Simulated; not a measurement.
Consider the substitution at a C–C bond: `CC1(F)C=N1` + NH₃ → `NC1(F)C=N1` + CH₄.

Computed with an electronic-structure code on PBE0-D4/def2-TZVP structures; ΔE is electronic, products minus reactants. CCSD(T)/CBS is the MP2 limit (def2-TZVPP, def2-QZVPP) plus CCSD(T) − MP2 in def2-TZVPP, frozen cores. This one scheme is used for every species. DFT in def2-TZVPP. Each species was taken in one conformer, which may not be the lowest.

| level | ΔE (kJ/mol) |
| --- | --- |
| BHLYP-D4 | 11.5 |
| MP2/def2-TZVPP | 16.6 |

Problem. What does CCSD(T)/CBS give? (Estimate.)

Solution. The calculation gave: +17.9 kJ/mol. The listed levels differ from it by -6.4, -1.3 kJ/mol.

Largest T1 diagnostic among the species: 0.012.

Leaving LDA and LC-ωPBE aside and taking each functional with its dispersion term where it has one, the values, not all of them listed here, spread over 3.2 kJ/mol, from revPBE-D4 to ωB97M-V. LDA lies −3.7 kJ/mol from PBE without D4. At CCSD(T), def2-SVP lies −14.7 kJ/mol from the extrapolated value and def2-TZVPP −2.7 kJ/mol. In def2-TZVPP, CCSD(T) changes the Hartree–Fock value by +4.9 kJ/mol (the triples alone add −0.2 kJ/mol) and MP2 changes it by +6.3 kJ/mol.

CCSD(T)/CBS has its own doubt, a few kJ/mol and more with outer-core shells, so smaller differences from it don't rank the levels.

Wall times of runs on species here (4 to 9 atoms): revPBE-D4/def2-TZVPP single point (4 runs), 0.25 to 1.8 s each; PBE0-D4/def2-TZVP vibrational analysis (4 runs), 1.7 s to 1.9 min each. They ran on 2 threads of various AMD EPYC and Intel Xeon processors (where recorded). Some hosts were shared with other jobs. The program was a development build.
